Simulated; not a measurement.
Molecule: sum formula H₂Si₂OCl₄, net charge 0, singlet state. SMILES: Cl[SiH](Cl)O[SiH](Cl)Cl
Coordinates optimised at B3LYP-D3(BJ)/def2-TZVP:
```xyz
9

Cl    -1.8741    -0.7845     1.2080
Si    -1.4800    -0.2706    -0.7301
Cl    -2.0737     1.6567    -1.0532
O      0.1141    -0.3986    -1.0170
Si     1.6089    -0.1798    -0.4191
Cl     1.6604     1.5310     0.6970
Cl     2.1066    -1.7718     0.7594
H     -2.1994    -1.1632    -1.6366
H      2.5544    -0.0774    -1.5289
```


Wanted: enthalpy of formation at 298 K (from the atomisation energy, B3LYP-D3(BJ)/def2-TZVP harmonic zero-point and thermal terms from the program, and the atoms' enthalpies of formation in the G2/97 table, which holds older values for B and Si; no spin-orbit terms, and no core term in the frozen-core levels), in kJ/mol. Cores are frozen in the correlated levels unless marked. Open shells are spin-unrestricted. No spin-orbit coupling. Non-relativistic. The coupled-cluster limit lacks core correlation, which all-electron functionals hold. CBS marks a two-point X^-3 extrapolation of the correlation energy; Hartree-Fock from the larger set. [CCSD(T)-MP2]/basis is that difference in the basis named.

```csv
level,program,enthalpy of formation at 298 K (kJ/mol),minus last row
HF/6-31G,unnamed code,501.8,1637.1
SVWN5/def2-TZVPD,unnamed code,-1531.3,-396.0
MP2/6-31G,unnamed code,-11.3,1124.0
"MP2/CBS(cc-pV(T+d)Z,cc-pV(Q+d)Z)",unnamed code,-1255.2,-119.9
SCS-MP2/cc-pV(D+d)Z,unnamed code,-797.6,337.7
SCS-MP2/aug-cc-pV(T+d)Z,unnamed code,-1083.4,51.9
CCSD(T)/aug-cc-pV(D+d)Z,unnamed code,-805.4,329.9
CCSD(T)/cc-pVTZ,unnamed code,-951.3,184.0
"RI-MP2/CBS(cc-pV(T+d)Z,cc-pV(Q+d)Z)+[CCSD(T)-MP2]/cc-pV(Q+d)Z",unnamed code,-1129.1,6.2
"CCSD(T)/CBS(cc-pV(T+d)Z,cc-pV(Q+d)Z)",unnamed code,-1135.3,0.0
```
